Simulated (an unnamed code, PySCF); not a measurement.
Noncovalent pair: CH4O (SMILES CO) (first 6 atoms) with CH4O (SMILES CO); geometry from B3LYP-D3(BJ)/def2-TZVP.
(charge 0, multiplicity 1):
```csv
atom,x (Å),y (Å),z (Å)
C,0.6797,0.1544,-0.0606
O,-0.5137,0.2117,0.7240
H,1.0178,-0.8747,-0.2069
H,1.4433,0.6947,0.4946
H,0.5400,0.6363,-1.0319
H,-1.2129,-0.2705,0.2708
C,0.4891,0.1779,4.1591
O,0.3879,-0.8580,3.2013
H,1.0877,1.0234,3.7975
H,0.9830,-0.2352,5.0391
H,-0.4929,0.5586,4.4653
H,-0.0373,-0.5000,2.4055
```

Monomers are frozen at their geometry in the pair; levels with a basis set take the counterpoise correction.

Frozen-core correlation. CBS(a, b) extrapolates the correlation energy as X⁻³ and adds the Hartree–Fock energy of set b.

Programs: unnamed code (Gaussian basis) for Hartree–Fock, density functionals and correlated methods; PySCF for the dispersion terms.

PBE/def2-TZVPPD gives -5.12 kcal/mol for the interaction energy.

**Question.** How do the other levels lie against it? Give each less PBE: PBE-D3(BJ)/def2-TZVPPD, r2SCAN/def2-TZVPPD, B3LYP/def2-TZVPPD, wB97M-V/def2-TZVPPD, B2PLYP/def2-TZVPPD, MP2/CBS(aug-cc-pVDZ, aug-cc-pVTZ), MP2/CBS(aug-cc-pVDZ, aug-cc-pVTZ) + ΔCCSD(T)/aug-cc-pVDZ.

**Answer.** PBE-D3(BJ)/def2-TZVPPD -0.96; r2SCAN/def2-TZVPPD -0.55; B3LYP/def2-TZVPPD 0.61; wB97M-V/def2-TZVPPD -0.62; B2PLYP/def2-TZVPPD 0.11; MP2/CBS(aug-cc-pVDZ, aug-cc-pVTZ) -0.65; MP2/CBS(aug-cc-pVDZ, aug-cc-pVTZ) + ΔCCSD(T)/aug-cc-pVDZ -0.56 kcal/mol. 2 of 7 lie above PBE; the widest gap is to PBE-D3(BJ)/def2-TZVPPD.

The unnamed code is a quantum-chemistry and plane-wave program.
